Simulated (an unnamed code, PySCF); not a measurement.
How the smallest direct gap on the k points sampled of zinc-blende BP moves with the method

No measured value is used here.

```csv
level (code),value (eV),cell (Å³/atom)
LDA (unnamed code),3.38,11.68
PBE (unnamed code),3.40,11.68
PBEsol-D3(BJ) (unnamed code),3.41,11.30
r²SCAN (unnamed code),3.60,11.68
r²SCAN-D4 (unnamed code),3.62,11.55
HSE06-D3(BJ) (unnamed code),4.40,11.27
Hartree–Fock (unnamed code),10.70,11.68
G0W0@PBE0 (PySCF),4.86 ± 0.02,11.68
G0W0@PBEsol (unnamed code),4.35,11.68
```

At these levels the smallest gap is indirect and lower: LDA 1.18, PBE 1.24, PBEsol-D3(BJ) 1.08, r²SCAN 1.41, r²SCAN-D4 1.40, HSE06-D3(BJ) 1.91, Hartree–Fock 7.83, G0W0@PBE0 2.45, G0W0@PBEsol 2.00 eV. Computed values are for a static lattice.  A ± on a computed value is a rough bar: the spread of its extrapolation, a floor set from checks against published values, or a statistical error. Values are at the measured cell; PBEsol-D3(BJ) at the level's own relaxed cell; r²SCAN-D4 at the level's own relaxed cell; HSE06-D3(BJ) at the level's own equilibrium cell. Cutoffs and k meshes differ between the levels. The unnamed code's density-functional and Hartree–Fock values are scalar-relativistic unless marked +SOC, with PAW data made under PBE.

The unnamed code is a program for electronic structure.
